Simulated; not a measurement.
Input file:

```yaml
crystal:
  periodic: [false, false, false]
  atoms:
    - {symbol: B, position_ang: [0.000000, -0.105928, 0.000000]}
    - {symbol: H, position_ang: [0.000000, 0.568084, -1.425959]}
    - {symbol: H, position_ang: [0.000000, 0.568084, 1.425959]}
basis:
  gaussian: {orbitals: aug-cc-pVDZ}
magnetization: {spin_polarized: false, initial_magnetization: 1}
correlation: {method: sc_nevpt2, electrons: outside_noble_gas, active_space: {window: {electrons: 2, orbitals: 200}}}
```

```sh
$ dft run in.yaml --threads 1 --pin off --events-out ev --progress --plain --max-ram 2393MiB
```

(1) What does the program do with this input?

Answers

(1) Stopped by an error. The input was made wrong on purpose (impossible active window), so the run isn't a sound calculation of what was asked.
```
398 factors; integrals over basis functions are off by at most 1.1e-3 eV
mean field evaluation 1: about -697.5519 eV, gradient 7.7e0 eV
mean field evaluation 2: about -697.5516 eV, gradient 7.7e0 eV
mean field evaluation 4: about -698.5534 eV, gradient 1.3e0 eV
mean field evaluation 8: about -698.5986 eV, gradient 5.3e-4 eV
mean field evaluation 16: about -696.9590 eV, gradient 1.2e-1 eV
mean field evaluation 32: about -698.5955 eV, gradient 2.9e-1 eV
mean field -698.59859628 eV, -25.6730248863 hartree, gradient 1.1e-6 eV, S^2 0.750000; 5 other end points of the search recorded, 0 dependent functions left out
reference -698.59859628 eV, -25.6730248863 hartree; 4, 3 occupied and 37, 38 virtual orbitals, 398 factors
Error: 2 electrons in 200 orbitals form no window around the highest filled level of the reference
```

Timing: the run behind this (3 atoms in its input) lasted 0.24 s of wall time on one thread of Intel Xeon Platinum 8375C. The host was shared, and the program was a development build.
